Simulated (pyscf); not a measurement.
Optimised with ωB97X-D3(BJ)/def2-SVP in PySCF.

Task: PBE/def2-TZVP puts the barrier of HO–SiH₂–OH (SMILES O[SiH2]O) + Cl• (SMILES [Cl]) -> HO–SiH(OH)–Cl (SMILES O[SiH](O)Cl) + H• (SMILES [H]) (substitution at Si; doublet surface; H–Si broken, Cl–Si formed) at -15.3 kcal/mol and the reaction energy at -23.4 kcal/mol, from the separated reactants. What do r²SCAN/def2-TZVP, PBE0-D3(BJ)/def2-TZVP, ωB97M-D3(BJ)/def2-TZVP give on the same structures?

Result: r²SCAN: ΔE‡ = -14.3 kcal/mol, ΔE = -22.8 kcal/mol; PBE0-D3(BJ): ΔE‡ = -11.2 kcal/mol, ΔE = -23.2 kcal/mol; ωB97M-D3(BJ): ΔE‡ = -5.2 kcal/mol, ΔE = -20.8 kcal/mol. PBE's barrier lies under all of them, by 1.0 to 10.2 kcal/mol. Its reaction energy lies under all of them, by 0.3 to 2.6 kcal/mol. On the reactant side the descent ends in a bound adduct, 10.7 kcal/mol under the separated species and 3.7 kcal/mol under the saddle at ωB97X-D3(BJ)/def2-TZVP. At PBE0-D3(BJ), ωB97M-D3(BJ) the saddle lies under the separated reactants, which points to a path from their complex (located at ωB97X-D3(BJ) alone). At PBE, r²SCAN this geometry lies under the reactants; that is no barrier but a single point on another level's saddle; the saddles of these levels themselves were not searched for. One saddle was located; it need not be the lowest between these sides. The angle at the attacked Si is 143°. Left out: the spin-orbit lowering of Cl.
